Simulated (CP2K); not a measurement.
# C2H3O+ (SMILES CC#[O+]) at PM6

What is the vertical electron affinity of C2H3O+ at PM6? 

Program for the calculation: CP2K 2026.2.

6 further runs of the same task are left out: 6 set aside as unsound or not needed.

**1. The structure to begin with**

The species is C2H3O+ (6 atoms), meant as a singlet with charge +1. As SMILES, `CC#[O+]`. Geometry: relaxed at PBE0-D4/def2-TZVP.

Bond lengths: C1–C2 1.418 Å, C2–O3 1.111 Å, C1–H4 1.098 Å, C1–H5 1.098 Å, C1–H6 1.098 Å. Angles: C1–C2–O3 180.0°, C2–C1–H4 108.3°, C2–C1–H5 108.3°, C2–C1–H6 108.3°, H4–C1–H5 110.6°, H4–C1–H6 110.6°, H5–C1–H6 110.6°.

**2. Energy and gradient at PM6**

qs.inp reads:

```
&global
    project qs
    run_type ENERGY_FORCE
    print_level MEDIUM
&end global

&force_eval
    method Quickstep
    &dft
        charge 1
        ! Quickstep
        &qs
            method PM6
            eps_default 1.0E-10
            &se
                &coulomb
                    cutoff [angstrom] 50
                    rc_range [angstrom] 0
                &end coulomb
                &exchange
                    cutoff [angstrom] 50
                    rc_range [angstrom] 0
                &end exchange
            &end se
        &end qs
        &poisson
            periodic NONE
            poisson_solver ANALYTIC
        &end poisson
        &scf
            scf_guess ATOMIC
            eps_scf 1.0E-06
            max_scf 40
            &ot
                minimizer DIIS
                preconditioner FULL_ALL
            &end ot
            &outer_scf
                eps_scf 1.0E-06
                max_scf 10
            &end outer_scf
        &end scf
        &print
            &moments
                periodic F
                reference COM
                max_moment 1
            &end moments
            &mo_cubes
                nlumo 5
                nhomo -1
                write_cube F
            &end mo_cubes
            &hirshfeld OFF
            &end hirshfeld
        &end print
    &end dft
    ! atoms, cell and kinds
    &subsys
        &cell
            abc 18.7 18.6 18.1
            periodic NONE
        &end cell
        &coord
            C     -0.321600     0.308400    -0.192600
            C      0.617700    -0.592600     0.370000
            O      1.353900    -1.298000     0.810700
            H     -0.073700     0.447100    -1.253200
            H     -1.324100    -0.126000    -0.083500
            H     -0.252100     1.261200     0.348500
        &end coord
        &topology
            &center_coordinates
            &end center_coordinates
        &end topology
    &end subsys
    ! extra output
    &print
        &forces ON
        &end forces
    &end print
&end force_eval
```

Started as:

```bash
OMP_NUM_THREADS=1 cp2k.psmp -i qs.inp -o qs.out
```

The log of the run:

```text
CP2K| version string:                                       CP2K version 2026.2
 CP2K| Input file name                                                    qs.inp

 GLOBAL| Basis set file name                                           BASIS_SET
 GLOBAL| Potential file name                                           POTENTIAL
 GLOBAL| Coordinate file name                                      __STD_INPUT__
 GLOBAL| Method name                                                        CP2K
 GLOBAL| Project name                                                         qs
 GLOBAL| Run type                                                   ENERGY_FORCE
 GLOBAL| FFT library                                                       FFTW3
 GLOBAL| Diagonalization library                                       ScaLAPACK
 GLOBAL| Global print level                                               MEDIUM
 GLOBAL| Total number of message passing processes                             1
 GLOBAL| Number of threads for this process                                    1
 GLOBAL| CPU model name                                 Intel(R) Xeon(R) 6975P-C

 CELL| Volume [angstrom^3]:                                          6295.542000
 CELL| Vector a [angstrom]:      18.700     0.000     0.000   |a| =    18.700000
 CELL| Vector b [angstrom]:       0.000    18.600     0.000   |b| =    18.600000
 CELL| Vector c [angstrom]:       0.000     0.000    18.100   |c| =    18.100000
 CELL| Angle (b,c), alpha [degree]:                                    90.000000
 CELL| Angle (a,c), beta  [degree]:                                    90.000000
 CELL| Angle (a,b), gamma [degree]:                                    90.000000
 CELL| Numerically orthorhombic:                                             YES
 CELL| Periodicity                                                          NONE

 GENERATE|  Preliminary Number of Bonds generated:                             0
 GENERATE|  Achieved consistency in connectivity generation.

                                   2008 - 2015

 SEMIEMPIRICAL|                             Coulomb Integral cutoff/taper values
 SEMIEMPIRICAL| Cutoff [a.u.]                                             94.486
 SEMIEMPIRICAL| Taper  [a.u.]                                             94.486
 SEMIEMPIRICAL| Range  [a.u.]                                              0.000

 SEMIEMPIRICAL|                            Exchange Integral cutoff/taper values
 SEMIEMPIRICAL| Cutoff [a.u.]                                             94.486
 SEMIEMPIRICAL| Taper  [a.u.]                                             94.486
 SEMIEMPIRICAL| Range  [a.u.]                                              0.000

 ATOMIC KIND INFORMATION

  1. Atomic kind: C                                     Number of atoms:       2

     Orbital Basis Set                                             Carbon_STO-6G

       Number of orbital shell sets:                                           2
       Number of orbital shells:                                               2
       Number of primitive Cartesian functions:                               12
       Number of Cartesian basis functions:                                    4
       Number of spherical basis functions:                                    4
       Norm type:                                                              2

     AE Potential information for                                         Carbon
       Gaussian exponent of the core charge distribution:               3.373250
       Electronic configuration (s p d ...):                       2   2   0   0

  2. Atomic kind: O                                     Number of atoms:       1

     Orbital Basis Set                                             Oxygen_STO-6G

       Number of orbital shell sets:                                           2
       Number of orbital shells:                                               2
       Number of primitive Cartesian functions:                               12
       Number of Cartesian basis functions:                                    4
       Number of spherical basis functions:                                    4
       Norm type:                                                              2

     AE Potential information for                                         Oxygen
       Gaussian exponent of the core charge distribution:               3.753049
       Electronic configuration (s p d ...):                       2   4   0   0

  3. Atomic kind: H                                     Number of atoms:       3

     Orbital Basis Set                                           Hydrogen_STO-6G

       Number of orbital shell sets:                                           1
       Number of orbital shells:                                               1
       Number of primitive Cartesian functions:                                6
       Number of Cartesian basis functions:                                    1
       Number of spherical basis functions:                                    1
       Norm type:                                                              2

     AE Potential information for                                       Hydrogen
       Gaussian exponent of the core charge distribution:              12.500000
       Electronic configuration (s p d ...):                       1   0   0   0

 MOLECULE KIND INFORMATION

 All atoms are their own molecule, skipping detailed information

 TOTAL NUMBERS AND MAXIMUM NUMBERS

  Total number of            - Atomic kinds:                                   3
                             - Atoms:                                          6
                             - Shell sets:                                     9
                             - Shells:                                         9
                             - Primitive Cartesian functions:                 54
                             - Cartesian basis functions:                     15
                             - Spherical basis functions:                     15

  Maximum angular momentum of the orbital basis functions:                     1

 MODULE QUICKSTEP: ATOMIC COORDINATES IN ANGSTROM

   Atom Kind Element         X             Y             Z       Z(eff)     Mass
      1    1 C     6      9.013500      9.626800      9.078650   4.0000  12.0107
      2    1 C     6      9.952800      8.725800      9.641250   4.0000  12.0107
      3    2 O     8     10.689000      8.020400     10.081950   6.0000  15.9994
      4    3 H     1      9.261400      9.765500      8.018050   1.0000   1.0079
      5    3 H     1      8.011000      9.192400      9.187750   1.0000   1.0079
      6    3 H     1      9.083000     10.579600      9.619750   1.0000   1.0079

 SCF PARAMETERS         Density guess:                                    ATOMIC
                        --------------------------------------------------------
                        max_scf:                                              40
                        max_scf_history:                                       0
                        max_diis:                                              4
                        --------------------------------------------------------
                        eps_scf:                                        1.00E-06
                        eps_scf_history:                                0.00E+00
                        eps_diis:                                       0.00E+00
                        eps_eigval:                                     1.00E-05
                        --------------------------------------------------------
                        level_shift [a.u.]:                             0.000000
                        --------------------------------------------------------
                        Outer loop SCF in use
                        No variables optimised in outer loop
                        eps_scf                                         1.00E-06
                        max_scf                                               10
                        No outer loop optimization
                        step_size                                       5.00E-01

 PW_GRID| Information for grid number                                          1
 PW_GRID| Cutoff [a.u.]                                                      1.0
 PW_GRID| spherical cutoff:                                                   NO
 PW_GRID|   Bounds   1             -7       7                Points:          15
 PW_GRID|   Bounds   2             -7       7                Points:          15
 PW_GRID|   Bounds   3             -7       7                Points:          15
 PW_GRID| Volume element (a.u.^3)   12.59         Volume (a.u.^3)     42484.4238
 PW_GRID| Grid span                                                    FULLSPACE

 POISSON| Solver                                                        ANALYTIC
 POISSON| Periodicity                                                       NONE

 Extrapolation method: initial_guess

 Number of electrons:                                                         16
 Number of occupied orbitals:                                                  8
 Number of molecular orbitals:                                                 8

 Number of orbital functions:                                                 15
 Number of independent orbital functions:                                     15

 SCF WAVEFUNCTION OPTIMIZATION

  ----------------------------------- OT ---------------------------------------
  Minimizer      : DIIS                : direct inversion
                                         in the iterative subspace
                                         using   7 DIIS vectors
                                         safer DIIS on
  Preconditioner : FULL_ALL            : diagonalization, state selective
  Precond_solver : DEFAULT
  stepsize       :    0.15000000                  energy_gap     :    0.08000000
  eps_taylor     :   0.10000E-15                  max_taylor     :             4
  ----------------------------------- OT ---------------------------------------

  Step     Update method      Time    Convergence         Total energy    Change
  ------------------------------------------------------------------------------
     1 OT DIIS     0.15E+00    0.0     0.43925300       -17.4066212398 -1.74E+01
     2 OT DIIS     0.15E+00    0.0     0.34077161       -19.5975887128 -2.19E+00
     3 OT DIIS     0.15E+00    0.0     0.27760533       -20.0973412716 -5.00E-01
     4 OT DIIS     0.15E+00    0.0     0.17586645       -20.4786197588 -3.81E-01
     5 OT DIIS     0.15E+00    0.0     0.14757034       -20.6435769251 -1.65E-01
     6 OT DIIS     0.15E+00    0.0     0.09180881       -20.7759815312 -1.32E-01
     7 OT DIIS     0.15E+00    0.0     0.12485395       -20.7893374405 -1.34E-02
     8 OT DIIS     0.15E+00    0.0     0.06916311       -20.8484976658 -5.92E-02
     9 OT DIIS     0.15E+00    0.0     0.03589915       -20.8804708764 -3.20E-02
    10 OT DIIS     0.15E+00    0.0     0.02707944       -20.8884513289 -7.98E-03
[... 26 lines of this table left out ...]
    37 OT DIIS     0.15E+00    0.0     0.00018930       -20.8987672592 -3.21E-07
    38 OT DIIS     0.15E+00    0.0     0.00021583       -20.8987674232 -1.64E-07
    39 OT DIIS     0.15E+00    0.0     0.00014132       -20.8987677826 -3.59E-07
    40 OT DIIS     0.15E+00    0.0     0.00014903       -20.8987680229 -2.40E-07

  Leaving inner SCF loop after reaching    40 steps.

  Core-core repulsion energy [eV]:                            796.95006834565197
  Core Hamiltonian energy [eV]:                              -904.44061797761447
  Two-electron integral energy [eV]:                         -922.38769833745278
  Electronic energy [eV]:                                   -1365.63446714634074

  Total energy [eV]:                                         -568.68439880068888

  Atomic reference energy [eV]:                               575.45302599265926
  Heat of formation [kcal/mol]:                               156.08826348356885

  outer SCF iter =    1 RMS gradient =   0.15E-03 energy =        -20.8987680229

  ----------------------------------- OT ---------------------------------------
  Minimizer      : DIIS                : direct inversion
                                         in the iterative subspace
                                         using   7 DIIS vectors
                                         safer DIIS on
  Preconditioner : FULL_ALL            : diagonalization, state selective
  Precond_solver : DEFAULT
  stepsize       :    0.15000000                  energy_gap     :    0.08000000
  eps_taylor     :   0.10000E-15                  max_taylor     :             4
  ----------------------------------- OT ---------------------------------------

  Step     Update method      Time    Convergence         Total energy    Change
  ------------------------------------------------------------------------------
     1 OT DIIS     0.15E+00    0.0     0.00017718       -20.8987682500 -2.27E-07
     2 OT DIIS     0.15E+00    0.0     0.00010986       -20.8987687063 -4.56E-07
     3 OT DIIS     0.15E+00    0.0     0.00002367       -20.8987690016 -2.95E-07
     4 OT DIIS     0.15E+00    0.0     0.00000569       -20.8987690182 -1.67E-08
     5 OT DIIS     0.15E+00    0.0     0.00000148       -20.8987690192 -9.54E-10
     6 OT DIIS     0.15E+00    0.0     0.00000032       -20.8987690192 -6.04E-11

  *** SCF run converged in     6 steps ***

  Core-core repulsion energy [eV]:                            796.95006834565197
  Core Hamiltonian energy [eV]:                              -904.42923823342335
  Two-electron integral energy [eV]:                         -922.41051204855012
  Electronic energy [eV]:                                   -1365.63449425769818

  Total energy [eV]:                                         -568.68442591204644

  Atomic reference energy [eV]:                               575.45302599265926
  Heat of formation [kcal/mol]:                               156.08763828076184

  outer SCF iter =    2 RMS gradient =   0.32E-06 energy =        -20.8987690192
  outer SCF loop converged in   2 iterations or   46 steps

 POPULATION ANALYSIS

  # Atom   Element   Kind        Atomic population                    Net charge
       1      C         1                 4.520400                     -0.520400
       2      C         1                 3.399444                      0.600556
       3      O         2                 5.894944                      0.105056
       4      H         3                 0.728401                      0.271599
       5      H         3                 0.728395                      0.271605
       6      H         3                 0.728416                      0.271584
 # Total charge                          16.000000                      1.000000

 SE_DIPOLE| Dipole type                                             non-periodic
 SE_DIPOLE| Moment [a.u.]           0.42465553      -0.40687440       0.25425543
 SE_DIPOLE| Moment [Debye]          1.07936658      -1.03417146       0.64625278
 SE_DIPOLE| Derivative [a.u.]       0.00000000       0.00000000       0.00000000

 *** WARNING in qs_scf_post_se.F:140 :: Printing of MO cube files not ***
 *** implemented for Semi-Empirical method.                           ***

 ENERGY| Total FORCE_EVAL ( QS ) energy [hartree]            -20.898769019242678

 FORCES| Atomic forces [hartree/bohr]
 FORCES|   Atom     x               y               z               |f|
 FORCES|      1  1.95158304E-02 -1.87865579E-02  1.16941258E-02   2.95051686E-02
 FORCES|      2 -2.19436531E-02  2.10819734E-02 -1.31545517E-02   3.31514064E-02
 FORCES|      3  3.31118766E-02 -3.17638511E-02  1.98333521E-02   4.99870030E-02
 FORCES|      4 -5.33219436E-03  8.98638299E-03 -1.56303420E-02   1.88014618E-02
 FORCES|      5 -1.81840472E-02  3.09958454E-03 -3.60003811E-03   1.87943415E-02
 FORCES|      6 -7.16781230E-03  1.73824681E-02  8.57453850E-04   1.88218745E-02
 FORCES| Sum     1.73472348E-16 -2.91433544E-16 -2.08166817E-16
 FORCES| Total atomic force                                       3.97944204E-16

 MEMORY| Estimated peak process memory [MiB]                                 188

 -------------------------------------------------------------------------------
 ----                             MULTIGRID INFO                            ----
 -------------------------------------------------------------------------------
 total grid count     :           930              cutoff [a.u.]            1.00

 -------------------------------------------------------------------------------
 -                                                                             -
 -                                T I M I N G                                  -
 -                                                                             -
 -------------------------------------------------------------------------------
 SUBROUTINE                       CALLS  ASD         SELF TIME        TOTAL TIME
                                MAXIMUM       AVERAGE  MAXIMUM  AVERAGE  MAXIMUM
 CP2K                                 1  1.0    0.003    0.003    0.282    0.282
 qs_forces                            1  2.0    0.000    0.000    0.275    0.275
 qs_energies                          1  3.0    0.000    0.000    0.273    0.273
 scf_env_do_scf                       1  4.0    0.000    0.000    0.271    0.271
 scf_env_do_scf_inner_loop           46  5.0    0.002    0.002    0.263    0.263
 qs_scf_new_mos                      46  6.0    0.000    0.000    0.239    0.239
 qs_scf_loop_do_ot                   46  7.0    0.000    0.000    0.239    0.239
 ot_scf_mini                         46  8.0    0.000    0.000    0.228    0.228
 dbcsr_multiply_generic            1001 11.3    0.012    0.012    0.210    0.210
 ot_mini                             46  9.0    0.000    0.000    0.155    0.155
 qs_ot_get_derivative                46 10.0    0.000    0.000    0.123    0.123
 make_m2s                          2002 12.3    0.007    0.007    0.105    0.105
 qs_ot_get_derivative_diag           39 11.0    0.000    0.000    0.074    0.074
 make_images                       2002 13.3    0.015    0.015    0.065    0.065
 qs_ot_get_p                         48  8.9    0.000    0.000    0.053    0.053
 -------------------------------------------------------------------------------

 -------------------------------------------------------------------------------
```

It took 1.2 s on 1 thread of Intel Xeon 6975P-C (Granite Rapids), shared host; peak memory 0.18 GiB.

(Continued in part 2 of 2.)
